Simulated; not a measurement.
**Cost against result**

The pair of NH$_{4}$⁺ (SMILES [NH4+], atoms 1–5) and CH$_{3}$NO (SMILES NC=O, atoms 6–11), both closed shells, in one local arrangement (a lower one may exist), relaxed at PBE0-D4/def2-TZVP:

N1  (0.142, 0.042, -2.254)
H2  (-0.002, 0.990, -2.599)
H3  (1.071, -0.270, -2.527)
H4  (-0.549, -0.569, -2.686)
H5  (0.011, 0.013, -1.152)
N6  (-0.415, -0.078, 2.474)
C7  (0.188, 0.009, 1.305)
O8  (-0.412, -0.056, 0.228)
H9  (-1.416, -0.204, 2.519)
H10  (0.106, -0.021, 3.333)
H11  (1.276, 0.144, 1.360)
(Å)

Interaction energies are counterpoise-corrected; the time is that of the whole pair.

Basis: as named in each row; cores frozen in the correlated methods. B3LYP uses VWN-RPA correlation. Extrapolation: Hartree–Fock as exp(−7.88 √X), correlation as X^−2.97.

Times are rough, for one single point on 4 threads of a shared host (Arm Neoverse V1).

The estimate by CCSD(T) at an estimated basis limit (MP2 extrapolated from triple and quadruple zeta, plus CCSD(T) − MP2 in triple zeta) is -1.523 eV.

| method | basis | time (s) | interaction energy (eV) | method less estimate |
| --- | --- | --- | --- | --- |
| HF | STO-3G | under 1 | -1.676 | -0.154 |
| PBE-D4 | STO-3G | under 1 | -2.147 | -0.624 |
| SPW92 | def2-SVP | under 1 | -1.855 | -0.333 |
| B3LYP-D4 | 6-31G | under 1 | -1.691 | -0.168 |
| PBE-D4 | def2-SVP | under 1 | -1.647 | -0.124 |
| PBE0-D4 | def2-SVP | under 1 | -1.661 | -0.139 |
| PBE-D4 | def2-TZVPPD | 2 | -1.601 | -0.079 |
| revPBE-D4 | def2-TZVPPD | 2 | -1.541 | -0.018 |
| BLYP-D4 | def2-TZVPPD | 2 | -1.551 | -0.029 |
| PBE0-D4 | def2-TZVPPD | 2 | -1.622 | -0.099 |
| wB97M-V | def2-SVP | 3 | -1.609 | -0.086 |
| B3LYP-D4 | def2-TZVPPD | 3 | -1.589 | -0.066 |
| HSE06-D4 | def2-TZVPPD | 3 | -1.621 | -0.098 |
| CCSD(T) | def2-SVP | 3 | -1.439 | 0.084 |
| r2SCAN-D4 | def2-TZVPPD | 4 | -1.601 | -0.078 |
| B2PLYP | def2-TZVPPD | 6 | -1.523 | 0.000 |
| wB97X-V | def2-TZVPPD | 6 | -1.564 | -0.041 |
| wB97M-V | def2-TZVPPD | 8 | -1.557 | -0.035 |
| B97M-V | def2-TZVPPD | 8 | -1.548 | -0.025 |
| MP2 | def2-QZVPPD | 22 | -1.506 | 0.017 |
| CCSD(T) | def2-TZVPPD | 180 | -1.484 | 0.038 |

The T1 diagnostic stays at or below 0.018.
